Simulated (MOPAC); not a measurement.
**C4H7NO (2-methyloxazoline): PM7**

Aim: the vertical ionisation energy of C4H7NO (2-methyloxazoline) at PM7, from 2 runs. 

Program for the calculation: MOPAC 23.2.5.

5 further runs of the same task are left out: 5 set aside as unsound or not needed.

## 1. Starting point

The species is C4H7NO (13 atoms), meant as a singlet with charge 0. SMILES: `CC1=NCCO1`. Geometry: optimised at PM7.

Bond lengths: C1–C2 1.473 Å, C2–N3 1.291 Å, N3–C4 1.473 Å, C4–C5 1.554 Å, C2–O6 1.386 Å, C5–O6 1.441 Å, C1–H7 1.104 Å, C1–H8 1.103 Å, C1–H9 1.103 Å, C4–H10 1.107 Å, C4–H11 1.107 Å, C5–H12 1.098 Å, C5–H13 1.098 Å. Some angles: C1–C2–N3 130.6°, C1–C2–O6 113.9°, N3–C2–O6 115.4°, C2–N3–C4 109.0°, N3–C4–C5 103.7°, C4–C5–O6 104.5°, C2–O6–C5 107.4°, C2–C1–H7 111.4°, C2–C1–H8 111.3°, C2–C1–H9 111.3°.

## 2. Vibrational wavenumbers at PM7

Contents of mol.mop:

```
PM7 FORCE THERMO(200,600,200) AUX(PRECISION=6) THREADS=1
C4H7NO charge 0

C     -1.378458 1    -0.810814 1     1.450009 1
C     -0.383461 1    -0.380063 1     0.452810 1
N      0.555302 1    -1.040802 1    -0.138488 1
C      1.273176 1    -0.137019 1    -1.053247 1
C      0.545078 1     1.224451 1    -0.872554 1
O     -0.483233 1     0.956607 1     0.100254 1
H     -1.253045 1    -1.876565 1     1.710144 1
H     -2.407141 1    -0.675054 1     1.074618 1
H     -1.293601 1    -0.224717 1     2.380997 1
H      2.343548 1    -0.096991 1    -0.773698 1
H      1.211905 1    -0.527794 1    -2.087183 1
H      0.027063 1     1.578751 1    -1.773413 1
H      1.173432 1     2.014959 1    -0.441604 1
```

The run is started by

```bash
$ mopac mol.mop
```

mol.out:

```text
MOPAC v23.2.5
PM7 CALCULATION RESULTS
[...]
           Empirical Formula: C4 H7 N O  =    13 atoms
      MOLECULAR POINT GROUP   :   Cs
[...]
 DIPOLE           X         Y         Z       TOTAL
 POINT-CHG.     0.357    -0.685     0.001     0.773
 HYBRID         0.001    -0.817     0.001     0.817
 SUM            0.358    -1.503     0.002     1.545
          GRADIENT NORM =   0.01767
[...]
          ZERO POINT ENERGY      63.817 KCAL/MOL
[...]
 FREQUENCY           184.94         C  5 -- O  6         +18.7% (270.5%)      0.0%
[...]
 FREQUENCY           195.10         C  1 -- H  9         +32.5% (279.8%)      0.3%
[...]
 FREQUENCY          2671.28         C  5 -- H 12         +30.0% ( 56.7%)     98.2%
[...]
 FREQUENCY          2726.52         C  5 -- H 13         +46.5% ( 67.3%)     96.5%
[...]
 FREQUENCY          2735.76         C  4 -- H 11         +46.3% ( 67.2%)     96.1%
[...]
 FREQUENCY          2770.89         C  1 -- H  8         +33.0% ( 55.2%)     95.0%
[...]
   TEMP. (K)   PARTITION FUNCTION   H.O.F.    ENTHALPY  HEAT CAPACITY ENTROPY
                                   KCAL/MOL   CAL/MOLE    CAL/K/MOL  CAL/K/MOL
 298.00  VIB.     0.6459D+01                  1799.0848    14.4090     9.7442
         ROT.     0.1084D+06                   888.2803     2.9808    26.0205
         INT.     0.7004D+06                  2687.3651    17.3898    35.7647
         TRA.     0.7590D+27                  1480.4672     4.9680    39.2350
         TOT.                      -32.173    4167.8323    22.3579    74.9997
 200.00  VIB.     0.2541D+01                   699.2917     8.3173     5.3495
         ROT.     0.5963D+05                   596.1613     2.9808    24.8319
[...]
           FORCE CONSTANT IN CARTESIAN COORDINATES (Millidynes/A)
    ATOM   CHEMICAL       X               Y               Z
   NUMBER   SYMBOL  FORCE CONSTANT  FORCE CONSTANT  FORCE CONSTANT
      1       C        7.912580        6.453638        6.022414
      2       C       14.462230       10.569272        2.502425
      3       N       10.188500        9.691753        1.238904
      4       C        8.059454        6.057573        6.375014
      5       C        6.915223        6.832581        6.513412
      6       O        6.581497        6.915432        0.840279
      7       H        1.302588        3.517848        0.541221
      8       H        1.280115        1.302079        2.766984
      9       H        1.279295        1.302675        2.767208
     10       H        1.662497        1.101907        2.762738
[...]
 * JOB ENDED NORMALLY *
[...]
```

Run time: 0.32 s. Hardware: 1 thread of Arm Neoverse N1, shared host.

## 3. The doublet cation: a single-point energy at PM7

Contents of c4h7no.mop:

```
UHF DOUBLET DISP 1SCF CHARGE=1 PM7 AUX(PRECISION=6) THREADS=1
PM7 energy

C     -1.378458 1    -0.810814 1     1.450009 1
C     -0.383461 1    -0.380063 1     0.452810 1
N      0.555302 1    -1.040802 1    -0.138488 1
C      1.273176 1    -0.137019 1    -1.053247 1
C      0.545078 1     1.224451 1    -0.872554 1
O     -0.483233 1     0.956607 1     0.100254 1
H     -1.253045 1    -1.876565 1     1.710144 1
H     -2.407141 1    -0.675054 1     1.074618 1
H     -1.293601 1    -0.224717 1     2.380997 1
H      2.343548 1    -0.096991 1    -0.773698 1
H      1.211905 1    -0.527794 1    -2.087183 1
H      0.027063 1     1.578751 1    -1.773413 1
H      1.173432 1     2.014959 1    -0.441604 1
```

The run is started by

```bash
$ mopac c4h7no.mop
```

c4h7no.out, shortened:

```text
MOPAC v23.2.5
PM7 CALCULATION RESULTS
[...]
           Empirical Formula: C4 H7 N O  =    13 atoms
      MOLECULAR POINT GROUP   :   Cs
[...]
     SCF FIELD WAS ACHIEVED
[...]
                              SUM =        185.12474 KCAL/MOL = FINAL HEAT OF FORMATION
          TOTAL ENERGY            =      -1057.74891 EV
          ELECTRONIC ENERGY       =      -4137.42641 EV
          CORE-CORE REPULSION     =       3079.67751 EV
          COSMO AREA              =        122.65 SQUARE ANGSTROMS
          COSMO VOLUME            =        108.79 CUBIC ANGSTROMS
          IONIZATION POTENTIAL    =         16.905080 EV
          ALPHA SOMO LUMO (EV)    =        -16.905 -5.810
          BETA  SOMO LUMO (EV)    =        -17.082 -8.998
          NO. OF ALPHA ELECTRONS  =         17
          NO. OF BETA  ELECTRONS  =         16
          MOLECULAR WEIGHT        =         85.1054         POINT GROUP:  Cs
[...]
                             CARTESIAN COORDINATES
   1    C       -1.378458000    -0.810814000     1.450009000
[...]
              NET ATOMIC CHARGES AND DIPOLE CONTRIBUTIONS
  ATOM NO.   TYPE          CHARGE      No. of ELECS.   s-Pop       p-Pop
    1          C          -0.460927        4.4609     1.05746     3.40346
    2          C           0.400866        3.5991     1.15586     2.44327
    3          N          -0.175031        5.1750     1.76693     3.40810
    4          C          -0.173766        4.1738     1.10264     3.07112
    5          C          -0.151096        4.1511     1.12865     3.02245
    6          O          -0.052410        6.0524     1.89752     4.15489
    7          H           0.232038        0.7680     0.76796
    8          H           0.228027        0.7720     0.77197
    9          H           0.227682        0.7723     0.77232
   10          H           0.243733        0.7563     0.75627
   11          H           0.243731        0.7563     0.75627
   12          H           0.218571        0.7814     0.78143
[...]
 DIPOLE           X         Y         Z       TOTAL
 POINT-CHG.     0.456     0.906    -0.693     1.229
 HYBRID        -0.169     0.716    -0.090     0.741
 SUM            0.286     1.622    -0.783     1.824
[...]
                    (S**2)  =    0.795973
[...]
 * JOB ENDED NORMALLY *
[...]
```

Wall time 0.04 s (1 thread of Arm Neoverse N1, shared host).

## 4. Outcome

At PM7:

| quantity | value |
| --- | --- |
| run 2, PM7: heat of formation | -32.2 kcal/mol |
| run 2, PM7: lowest harmonic wavenumber | 185 cm⁻¹ |
| run 2, PM7: highest harmonic wavenumber | 2771 cm⁻¹ |
| run 2, PM7: zero-point energy | 267.0 kJ/mol |
| doublet cation: total energy | -38.87156 Eh |
| doublet cation: HOMO energy (over α and β) | -16.91 eV |
| doublet cation: LUMO energy (over α and β) | -9.00 eV |
| doublet cation: dispersion energy | -2.75 kJ/mol |
| doublet cation: heat of formation | 185.1 kcal/mol |
| doublet cation: ⟨S²⟩ | 0.796 |
| vertical ionisation energy (to the doublet cation) | 9.423 eV |

In words: The vertical ionisation energy comes to 9.42 eV (909 kJ/mol). All 33 modes (run 2, PM7) are real, so the shape is a minimum at this level.
